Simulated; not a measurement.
Input for the program: R-B3LYP/def2-TZVPPD on CH5N (SMILES CN) with ghost functions. Files ending in .json are basis or fitting sets from the Basis Set Exchange.

Input:
```yaml
crystal:
  periodic: [false, false, false]
  atoms:
    - {symbol: C, position_ang: [0.23804073, -0.36064253, -0.12008855]}
    - {symbol: N, position_ang: [-0.26850730, 0.97108247, 0.23592827]}
    - {symbol: H, position_ang: [-0.45842737, -1.11575692, 0.24455566]}
    - {symbol: H, position_ang: [1.19231935, -0.52429248, 0.38071084]}
    - {symbol: H, position_ang: [0.38087055, -0.51185249, -1.19491902]}
    - {symbol: H, position_ang: [-1.16393466, 1.14785143, -0.20460522]}
    - {symbol: H, position_ang: [0.36595924, 1.69608732, -0.07860306]}
basis:
  gaussian:
    orbitals: def2-TZVPPD.json
    ghost_atoms:
      - {symbol: O, position_ang: [-0.51022331, 1.01078274, 3.01196433]}
      - {symbol: Si, position_ang: [-0.07285105, -0.37030256, 3.76705078]}
      - {symbol: H, position_ang: [-0.44347688, 1.05028113, 2.02544495]}
      - {symbol: H, position_ang: [-0.89126636, -1.53759605, 3.33552712]}
      - {symbol: H, position_ang: [-0.25838269, -0.17125183, 5.22134112]}
      - {symbol: H, position_ang: [1.34942992, -0.73143692, 3.51137586]}
hamiltonian:
  xc: {name: B3LYP}
scf: {lower_state_search: off}
```

### Question
Give the final energy of this run.

### Answer
-95.9058 hartree.
